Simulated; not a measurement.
A nudged elastic band was laid between two geometries of C$_{4}$H$_{8}$OS (14 atoms, charge 0, multiplicity 1).

Method: RKS PBE0-D4/6-31G.

* movable images: 7
* climbing image: yes
* spring: 5.0 eV/Å²
* optimiser: quadratic models (default)
* start path: IDPP
* force threshold: 0.05 eV/Å
* iteration limit: 49
* end points: relaxed

Initial state:

```xyz
14
Properties=species:S:1:pos:R:3
C -1.916 -1.121 -0.310
C -0.640 -1.444 -0.089
C 0.465 -0.447 -0.007
S 1.299 -0.555 1.732
O -0.029 0.844 -0.277
C 0.974 1.862 -0.468
H -2.687 -1.883 -0.353
H -2.213 -0.090 -0.459
H -0.332 -2.475 0.061
H 1.305 -0.711 -0.665
H 0.123 -0.387 2.424
H 1.567 1.997 0.443
H 0.430 2.776 -0.701
H 1.640 1.604 -1.302
```

Final state:

```xyz
14
Properties=species:S:1:pos:R:3
C -1.733 -1.326 -0.517
C -0.562 -1.474 0.105
C 0.456 -0.395 0.226
S 0.778 -0.021 2.095
O 0.033 0.750 -0.475
C 1.032 1.778 -0.641
H -2.446 -2.142 -0.571
H -1.999 -0.387 -0.989
H -0.286 -2.412 0.581
H 1.451 -0.730 -0.099
H -0.546 0.203 2.387
H 1.904 1.392 -1.185
H 1.351 2.166 0.333
H 0.554 2.567 -1.221
```

(1) What changes between the two ends?

(2) What energy profile does the band end with?

(3) What is the geometry of the highest image?

(4) What are the harmonic wavenumbers there?

Results:

(1) No bond is made or broken. The dihedral C3–O5–C6–H12 goes from -63 to 59°. The two ends are copies of one structure, up to a mirror image or an exchange of like atoms.

(2) The forces met the threshold. The highest image is number 4 of 0 to 8, 0.084 eV above the ends, which have the same energy within 2 meV. A vibrational analysis at the climbing image gives one clearly imaginary mode, 196i cm⁻¹: a first-order saddle point. Limits of this set-up: no polarisation functions.

```json
{"image": "0", "path coordinate (Å)": "0.00", "energy (eV)": "0.000", "dihedral C3–O5–C6–H12 (°)": "-63"}
{"image": "1", "path coordinate (Å)": "0.44", "energy (eV)": "0.009", "dihedral C3–O5–C6–H12 (°)": "-51"}
{"image": "2", "path coordinate (Å)": "0.88", "energy (eV)": "0.036", "dihedral C3–O5–C6–H12 (°)": "-38"}
{"image": "3", "path coordinate (Å)": "1.32", "energy (eV)": "0.069", "dihedral C3–O5–C6–H12 (°)": "-21"}
{"image": "4", "path coordinate (Å)": "1.76", "energy (eV)": "0.084", "dihedral C3–O5–C6–H12 (°)": "-2"}
{"image": "5", "path coordinate (Å)": "2.21", "energy (eV)": "0.066", "dihedral C3–O5–C6–H12 (°)": "16"}
{"image": "6", "path coordinate (Å)": "2.65", "energy (eV)": "0.033", "dihedral C3–O5–C6–H12 (°)": "33"}
{"image": "7", "path coordinate (Å)": "3.10", "energy (eV)": "0.008", "dihedral C3–O5–C6–H12 (°)": "47"}
{"image": "8", "path coordinate (Å)": "3.55", "energy (eV)": "0.000", "dihedral C3–O5–C6–H12 (°)": "59"}
```

(3) 
```xyz
14
Properties=species:S:1:pos:R:3:forces:R:3
C -1.749 -1.291 -0.553 0.01 -0.01 -0.02
C -0.564 -1.486 0.030 0.01 0.00 0.00
C 0.466 -0.423 0.190 -0.01 -0.02 0.04
S 0.832 -0.161 2.073 0.00 0.00 0.00
O 0.036 0.762 -0.430 -0.04 0.01 -0.03
C 1.012 1.820 -0.562 0.04 0.01 0.00
H -2.468 -2.098 -0.643 -0.01 0.00 0.02
H -2.017 -0.324 -0.961 0.00 0.00 0.00
H -0.286 -2.451 0.444 0.00 0.00 -0.01
H 1.452 -0.749 -0.170 -0.01 0.00 0.00
H -0.479 0.091 2.402 0.00 0.00 0.00
H 1.966 1.542 -0.104 0.01 0.01 0.00
H 0.630 2.712 -0.062 -0.01 0.00 0.01
H 1.156 2.027 -1.626 -0.01 -0.01 0.00
```

(4) 196i, 99, 134, 215, 255, 275, 339, 441, 532, 619, 707, 858, 955, 1007, 1017, 1051, 1112, 1154, 1167, 1239, 1290, 1355, 1385, 1476, 1509, 1524, 1549, 1742, 2558, 3066, 3072, 3168, 3181, 3204, 3228, 3308 cm⁻¹.

Time of the run: 3.3 min on 1 thread of Arm Neoverse V1, on a shared host, peak memory 0.18 GiB.
